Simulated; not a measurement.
Input (CCSD(T)/def2-QZVPPD):
A basis named .json is the Basis Set Exchange file of that set.

Input:
```yaml
crystal:
  periodic: [false, false, false]
  atoms:
    - {symbol: C, position_ang: [-0.01960273, 0.53041536, 0.01007793]}
    - {symbol: O, position_ang: [0.02915470, -0.78887498, -0.01498868]}
    - {symbol: H, position_ang: [-1.06290528, 1.00482270, 0.02799415]}
    - {symbol: H, position_ang: [0.48134512, 1.04526317, 0.90330047]}
    - {symbol: H, position_ang: [0.46593892, 1.07842182, -0.87185278]}
basis:
  gaussian:
    orbitals: def2-QZVPPD.json
total_charge: -1
magnetization: {spin_polarized: false}
correlation: {method: ccsd_t, electrons: outside_noble_gas}
```

Output:

```
Functional definition: HF
integrals: 1.22 GiB planned
1328 factors; integrals over basis functions are off by at most 1.1e-3 eV
mean field: 0.74 GiB planned
mean field evaluation 1: about -3113.7071 eV, gradient 1.9e1 eV
mean field evaluation 2: about -3113.7075 eV, gradient 1.9e1 eV
mean field evaluation 4: about -3114.6808 eV, gradient 2.5e0 eV
mean field evaluation 8: about -3114.6991 eV, gradient 3.9e-4 eV
mean field evaluation 16: about -3114.6985 eV, gradient 2.0e-1 eV
mean field -3114.69914479 eV, -114.4630823523 hartree, gradient 7.9e-7 eV, S^2 0.000000; 0 other end points of the search recorded, 0 dependent functions left out
2 core orbitals not correlated
reference -3114.69914479 eV, -114.4630823523 hartree; 7, 7 occupied and 219, 219 virtual orbitals, 1328 factors
second order -12.95206497 eV of doubles, -0.00000000 eV of singles
coupled cluster: 1.35 GiB planned
cycle   1  -12.70549229 eV  change    2.5e-1 eV  update   9.6e-2
cycle   2  -13.01644679 eV  change   -3.1e-1 eV  update   3.7e-2
cycle   3  -13.11926856 eV  change   -1.0e-1 eV  update   1.8e-2
cycle   4  -13.11928666 eV  change   -1.8e-5 eV  update   5.8e-3
cycle   5  -13.11426990 eV  change    5.0e-3 eV  update   2.7e-3
cycle   6  -13.11443935 eV  change   -1.7e-4 eV  update   1.3e-3
cycle   7  -13.11479441 eV  change   -3.6e-4 eV  update   4.3e-4
cycle   8  -13.11459462 eV  change    2.0e-4 eV  update   2.0e-4
cycle   9  -13.11454817 eV  change    4.6e-5 eV  update   7.4e-5
cycle  10  -13.11463727 eV  change   -8.9e-5 eV  update   3.8e-5
cycle  11  -13.11459650 eV  change    4.1e-5 eV  update   2.0e-5
cycle  12  -13.11459064 eV  change    5.9e-6 eV  update   8.0e-6
perturbative correction -0.55707655 eV, -0.0204721855 hartree
Total energy: -3128.37081198 eV, -114.9655068542 hartree
```

It need not be the lowest isomer of its formula. Whether it binds its extra electron was not tested at this geometry.
